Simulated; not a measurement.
Input (B3LYP/LANL2DZ): The .json file is the Basis Set Exchange's LANL2DZ.

Input:
```yaml
crystal:
  periodic: [false, false, false]
  atoms:
    - {symbol: C, position_ang: [-0.00057004, -0.31181269, 0.74007182]}
    - {symbol: N, position_ang: [0.02938010, 0.91168497, 0.00335163]}
    - {symbol: C, position_ang: [-0.01933190, -0.30575827, -0.74234220]}
    - {symbol: H, position_ang: [-0.91576511, -0.64498574, 1.27877186]}
    - {symbol: H, position_ang: [-0.94790174, -0.63461530, -1.26041085]}
    - {symbol: H, position_ang: [0.90477721, -0.70356922, 1.25549129]}
    - {symbol: H, position_ang: [0.87264057, -0.69319879, -1.28369143]}
basis:
  gaussian:
    orbitals: LANL2DZ.json
hamiltonian:
  xc: {name: B3LYP}
total_charge: -1
relax: {f_tol: 0.003, max_steps: 120}
```

Output:

```
WARN dft: RAYON_NUM_THREADS=1 ignored (pool sized by the plan → 1); use --threads N
Functional definition: B3LYP
integrals: 0.01 GiB planned
520 factors; integrals over basis functions are off by at most 2.4e-4 eV
mean field: 0.09 GiB planned
mean field evaluation 1: about -3623.3135 eV, gradient 2.7e1 eV
mean field evaluation 2: about -3619.7372 eV, gradient 4.7e1 eV
mean field evaluation 4: about -3625.2551 eV, gradient 1.7e0 eV
mean field evaluation 8: about -3625.2491 eV, gradient 9.5e-3 eV
mean field evaluation 16: about -3625.2491 eV, gradient 2.6e-6 eV
mean field -3625.24912144 eV, -133.2254479309 hartree, gradient 2.6e-6 eV, S^2 0.000000; 0 other end points of the search recorded, 0 dependent functions left out
the calculation of the forces begins
reference -3625.24930440 eV, -133.2254546545 hartree; 12, 12 occupied and 23, 23 virtual orbitals, 520 factors
relax step   1: F+E_penalty+E_count = -3625.24912144 eV  Δ(F+E_penalty+E_count) = +0.000e0 eV  max|allowed force component| = 3.315e0 eV/Å  Δτ_max = 0.0000 Å  (26 SCF iters, accepted)
these checks for a lower state are left out or cut short: starts, cluster_reference, orbital_swaps, neighbouring_geometries, increment
integrals: 0.01 GiB planned
520 factors; integrals over basis functions are off by at most 2.4e-4 eV
mean field: 0.09 GiB planned
mean field -3625.36569264 eV, -133.2297318435 hartree, gradient 2.7e-5 eV, S^2 0.000000; 0 other end points of the search recorded, 0 dependent functions left out
the calculation of the forces begins
reference -3625.36587553 eV, -133.2297385643 hartree; 12, 12 occupied and 23, 23 virtual orbitals, 520 factors
relax step   2: F+E_penalty+E_count = -3625.36569264 eV  Δ(F+E_penalty+E_count) = -1.166e-1 eV  max|allowed force component| = 1.653e0 eV/Å  Δτ_max = 0.0373 Å  (27 SCF iters, accepted)
these checks for a lower state are left out or cut short: starts, cluster_reference, orbital_swaps, neighbouring_geometries, increment
integrals: 0.01 GiB planned
520 factors; integrals over basis functions are off by at most 2.4e-4 eV
mean field: 0.09 GiB planned
mean field evaluation 32: about -3625.4074 eV, gradient 1.1e-5 eV
mean field -3625.40739161 eV, -133.2312642523 hartree, gradient 1.1e-5 eV, S^2 0.000000; 0 other end points of the search recorded, 0 dependent functions left out
the calculation of the forces begins
reference -3625.40757430 eV, -133.2312709658 hartree; 12, 12 occupied and 23, 23 virtual orbitals, 520 factors
relax step   3: F+E_penalty+E_count = -3625.40739161 eV  Δ(F+E_penalty+E_count) = -4.170e-2 eV  max|allowed force component| = 3.174e-1 eV/Å  Δτ_max = 0.0275 Å  (28 SCF iters, accepted)
these checks for a lower state are left out or cut short: starts, cluster_reference, orbital_swaps, neighbouring_geometries, increment
integrals: 0.01 GiB planned
520 factors; integrals over basis functions are off by at most 2.5e-4 eV
mean field: 0.09 GiB planned
mean field -3625.40909254 eV, -133.2313267602 hartree, gradient 1.1e-5 eV, S^2 0.000000; 0 other end points of the search recorded, 0 dependent functions left out
the calculation of the forces begins
reference -3625.40927500 eV, -133.2313334656 hartree; 12, 12 occupied and 23, 23 virtual orbitals, 520 factors
relax step   4: F+E_penalty+E_count = -3625.40909254 eV  Δ(F+E_penalty+E_count) = -1.701e-3 eV  max|allowed force component| = 8.283e-2 eV/Å  Δτ_max = 0.0151 Å  (29 SCF iters, accepted)
these checks for a lower state are left out or cut short: starts, cluster_reference, orbital_swaps, neighbouring_geometries, increment
integrals: 0.01 GiB planned
520 factors; integrals over basis functions are off by at most 2.5e-4 eV
mean field: 0.09 GiB planned
mean field -3625.41055985 eV, -133.2313806830 hartree, gradient 1.0e-5 eV, S^2 0.000000; 0 other end points of the search recorded, 0 dependent functions left out
the calculation of the forces begins
reference -3625.41074239 eV, -133.2313873912 hartree; 12, 12 occupied and 23, 23 virtual orbitals, 520 factors
relax step   5: F+E_penalty+E_count = -3625.41055985 eV  Δ(F+E_penalty+E_count) = -1.467e-3 eV  max|allowed force component| = 1.291e-3 eV/Å  Δτ_max = 0.0087 Å  (29 SCF iters, accepted)
integrals: 0.01 GiB planned
520 factors; integrals over basis functions are off by at most 2.5e-4 eV
mean field: 0.09 GiB planned
mean field evaluation 64: about -3625.4106 eV, gradient 1.8e-6 eV
mean field -3625.41055985 eV, -133.2313806830 hartree, gradient 1.0e-5 eV, S^2 0.000000; 1 other end points of the search recorded, 0 dependent functions left out
the calculation of the forces begins
reference -3625.41074239 eV, -133.2313873912 hartree; 12, 12 occupied and 23, 23 virtual orbitals, 520 factors
Total energy: -3625.41074239 eV, -133.2313873912 hartree
Atom 0 at    -0.000571    -0.319364     0.758990 Å, force     0.000012     0.000885    -0.001259 eV/Å
Atom 1 at     0.031709     0.983960     0.003617 Å, force     0.000009     0.000274     0.000001 eV/Å
Atom 2 at    -0.019813    -0.313155    -0.761315 Å, force     0.000044     0.000875     0.001265 eV/Å
Atom 3 at    -0.918909    -0.659265     1.288003 Å, force     0.000071    -0.000516     0.001286 eV/Å
Atom 4 at    -0.951280    -0.648819    -1.269676 Å, force     0.000038    -0.000505    -0.001291 eV/Å
Atom 5 at     0.907231    -0.718029     1.264651 Å, force    -0.000071    -0.000511     0.001287 eV/Å
Atom 6 at     0.874861    -0.707583    -1.293028 Å, force    -0.000104    -0.000501    -0.001289 eV/Å
Dipole moment:    -0.023720    -0.736047    -0.002706 e Å
```

The dipole moment of an ion depends on the origin.
